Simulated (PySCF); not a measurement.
**Variants of one PySCF input: SO**

Base input, run as `OMP_NUM_THREADS=1 python input.py` with PySCF 2.14:

```python
from pyscf import gto, dft

mol = gto.M(
    atom='S 0 0 0; O 0 0 1.427',
    basis='jorge-dzp',
    charge=0,
    spin=2,
    verbose=3,
)
mf = dft.UKS(mol, xc='m062x')
mf.kernel()
g = mf.nuc_grad_method()
g.grid_response = True
g.kernel()
mf.dip_moment()
print('orbital energies (hartree):', [e[max(0, n-3):n+3].round(4) for e, n in zip(mf.mo_energy, mol.nelec)])
```

Base result: E(SCF) = -473.315570 Eh, ⟨S²⟩ = 2.009, μz(SCF) = -1.68 D, gradient on the second atom -0.1100 Eh/bohr. The bond length is a typed value, not an optimised one. No search for the lowest solution was made.

It ran on Intel Xeon Platinum 8488C (1 thread, shared host) in 4.1 s, peak memory 0.24 GiB.

Each row names what differs from the base; energies in brackets are changes from the base.

| change | result | wall time (s) |
| --- | --- | --- |
| geometry: bond 1.427 → bond 1.527 | E(SCF) = -473.323082 Eh (-0.2044 eV), ⟨S²⟩ = 2.010, μz(SCF) = -1.88 D, gradient on the second atom 0.0186 Eh/bohr | 4.1 |
| damping: none → 0.2 | E(SCF) = -473.315570 Eh (+0.0000 eV), ⟨S²⟩ = 2.009, μz(SCF) = -1.68 D, gradient on the second atom -0.1100 Eh/bohr | 6.1 |
| spin-free X2C: off → on [basis contracted without relativity] | E(SCF) = -474.394916 Eh, ⟨S²⟩ = 2.009, μz(SCF) = -1.69 D, gradient on the second atom -0.1098 Eh/bohr | 4 |
| density fitting: none → cc-pvdz-jkfit | E(SCF) = -473.315383 Eh (+0.0051 eV), ⟨S²⟩ = 2.009, μz(SCF) = -1.68 D, gradient on the second atom -0.1101 Eh/bohr | 3.7 |
| electric field along z (a.u.): none → -0.01; step after the SCF: gradient → analyze | E(SCF) = -473.323289 Eh (-0.2100 eV), ⟨S²⟩ = 2.008, μz(SCF) = -2.24 D | 2.8 |
| functional: m062x → m06l | E(SCF) = -473.346750 Eh, ⟨S²⟩ = 2.006, μz(SCF) = -1.39 D, gradient on the second atom -0.1266 Eh/bohr | 4.1 |
| functional: m062x → b3lyp | E(SCF) = -473.381603 Eh, ⟨S²⟩ = 2.006, μz(SCF) = -1.54 D, gradient on the second atom -0.1244 Eh/bohr | 2.9 |
| functional: m062x → tpss | E(SCF) = -473.397404 Eh, ⟨S²⟩ = 2.004, μz(SCF) = -1.40 D, gradient on the second atom -0.1373 Eh/bohr | 4.6 |
| geometry: bond 1.427 → bond 10 [unsound on purpose] | not converged: SCF | 9.7 |
| charge: 0 → 1; spin (2S): 2 → 3 [another spin of the ion may lie lower] [a high spin state] | E(SCF) = -472.760683 Eh (+15.0993 eV), ⟨S²⟩ = 3.763, gradient on the second atom -0.1654 Eh/bohr | 4.8 |
| step after the SCF: gradient → ccsd(t); SCF type: UKS → UHF; functional: m062x → none (Hartree–Fock); frozen orbitals: default → 6 | E(SCF) = -472.357144 Eh, E(CCSD) − E(SCF) = -0.29821 Eh, (T) = -0.00884 Eh, ⟨S²⟩ = 2.038, μz(SCF) = -1.91 D | 1.7 |
| functional: m062x → bhandhlyp | E(SCF) = -473.326343 Eh, ⟨S²⟩ = 2.014, μz(SCF) = -1.70 D, gradient on the second atom -0.0976 Eh/bohr | 3.6 |
| functional: m062x → hse [unsound on purpose] | stops with KeyError ("LibXCFunctional: name 'HSE' not found.") | 0.58 |
| basis set: jorge-dzp → 6-311++g** | E(SCF) = -473.331499 Eh (-0.4334 eV), ⟨S²⟩ = 2.009, μz(SCF) = -1.75 D, gradient on the second atom -0.0886 Eh/bohr | 6.3 |
| functional: m062x → pbe | E(SCF) = -473.122774 Eh, ⟨S²⟩ = 2.003, μz(SCF) = -1.40 D, gradient on the second atom -0.1398 Eh/bohr | 2.4 |
| basis set: jorge-dzp → ano-rcc-vdzp; spin-free X2C: off → on | E(SCF) = -474.502410 Eh, ⟨S²⟩ = 2.011, μz(SCF) = -1.61 D, gradient on the second atom -0.0958 Eh/bohr | 9 |
| geometry: bond 1.427 → bond 1.327 | E(SCF) = -473.275636 Eh (+1.0867 eV), ⟨S²⟩ = 2.007, μz(SCF) = -1.39 D, gradient on the second atom -0.3327 Eh/bohr | 3.4 |
| functional: m062x → wb97x | E(SCF) = -473.338618 Eh, ⟨S²⟩ = 2.009, μz(SCF) = -1.58 D, gradient on the second atom -0.1121 Eh/bohr | 3.6 |
| functional: m062x → pw91 | E(SCF) = -473.336704 Eh, ⟨S²⟩ = 2.003, μz(SCF) = -1.41 D, gradient on the second atom -0.1379 Eh/bohr | 3.4 |

Order these changes by how far they move the SCF energy from the base, largest first: (1) density fitting: none → cc-pvdz-jkfit; (2) electric field along z (a.u.): none → -0.01; step after the SCF: gradient → analyze; (3) geometry: bond 1.427 → bond 1.327; (4) geometry: bond 1.427 → bond 1.527.

(3) +1.0867 eV, (2) -0.2100 eV, (4) -0.2044 eV, (1) +0.0051 eV.
